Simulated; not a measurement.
Species: S, charge 0, triplet.

Property: first ionisation energy (S+ (quartet) against S (triplet)), in eV. Open shells are spin-unrestricted; no spin-orbit coupling. CBS(X,Y): correlation extrapolated as X^-3, Hartree-Fock from the larger set. A bracket is a step between two methods taken in the basis named. Functionals run without relativity, which enters their misses. 'core' is core correlation in cc-pwCVTZ (1s frozen past Ne), 'X2C' scalar relativity in cc-pVTZ-DK, both at CCSD(T). Full CI freezes restricted core orbitals, also for open shells; the composite that ends in it estimates full CI at the basis-set limit.

Measured: 10.36 eV (NIST values in pymatgen's periodic table), between the lowest fine-structure levels.

### Question
What does PBE/def2-TZVPD give here, and how do the other levels compare?

### Answer
PBE gives 10.43 eV, 0.07 eV above it. Errors of the others: r2SCAN/def2-TZVPD 0.02; PBE0/def2-TZVPD 0.05; CCSD(T)/CBS(aug-cc-pV(T+d)Z,aug-cc-pV(Q+d)Z) + core + X2C -0.02; CCSD(T)/CBS(aug-cc-pV(T+d)Z,aug-cc-pV(Q+d)Z) + [CCSDT(Q) - CCSD(T)]/aug-cc-pV(Q+d)Z + [FCI - CCSDT(Q)]/aug-cc-pV(T+d)Z + core + X2C -0.01 eV. Nearer than PBE: r2SCAN/def2-TZVPD, PBE0/def2-TZVPD, CCSD(T)/CBS(aug-cc-pV(T+d)Z,aug-cc-pV(Q+d)Z) + core + X2C, CCSD(T)/CBS(aug-cc-pV(T+d)Z,aug-cc-pV(Q+d)Z) + [CCSDT(Q) - CCSD(T)]/aug-cc-pV(Q+d)Z + [FCI - CCSDT(Q)]/aug-cc-pV(T+d)Z + core + X2C.
